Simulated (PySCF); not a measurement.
Species: 1,3,5-trioxane, C₃H₆O₃.
Geometry (GFN2-xTB, Å), atoms numbered from 1 in this order:
```xyz
12
C3H6O3 angstrom
C      1.2694    0.0193    0.3790
O      0.4020    0.9139    1.0163
C     -0.7915    1.0206    0.2936
O     -1.4043   -0.2232    0.1038
C     -0.5157   -1.1051   -0.5216
O      0.6826   -1.2371    0.1895
H      2.1342   -0.1181    1.0288
H      1.5786    0.4369   -0.6034
H     -0.5874    1.4891   -0.6932
H     -1.4750    1.6361    0.8789
H     -0.2995   -0.7472   -1.5514
H     -0.9920   -2.0857   -0.5463
```

The closed-shell SCF was solved with PySCF and density fitting under several settings on one GFN2-xTB geometry (grid level 2 and gas phase unless stated).

```
           settings  basis functions  SCF cycles     E (Eh)  HOMO (eV)  LUMO (eV)  dipole (D)
      PBE0/pcSseg-1              132          12  -343.1605      -8.05       1.59        1.94
CAM-B3LYP/def2-SVPD              177          12  -343.2070      -9.65       1.34        2.09
```

Estimate the row for these settings: revPBE/6-31++G**.

```tsv
settings	basis functions	SCF cycles	E (Eh)	HOMO (eV)	LUMO (eV)	dipole (D)
revPBE/6-31++G**	144	14	-343.4759	-6.52	-0.52	1.82
```

Over all rows, what range does the HOMO–LUMO gap span?

From 6.00 eV (revPBE/6-31++G**) to 10.99 eV (CAM-B3LYP/def2-SVPD). The functional of the narrowest has no exact exchange, that of the widest range-separated exact exchange.

Cycle counts include a coarse-grid stage where the run had one. All basis functions are spherical, in the Pople sets too.

One conformer stands for the species.

Wall time of the runs with 12 atoms in the input: PBE0/pcSseg-1 NMR shielding, 12 s on one thread (processor not recorded); revPBE/6-31++G** NMR shielding, 17 s on one thread of AMD EPYC 7B13; TDDFT CAM-B3LYP/def2-SVPD, 25 s on one thread (processor not recorded). This isn't a like-for-like benchmark. Some hosts were shared with other jobs, which can slow a run.
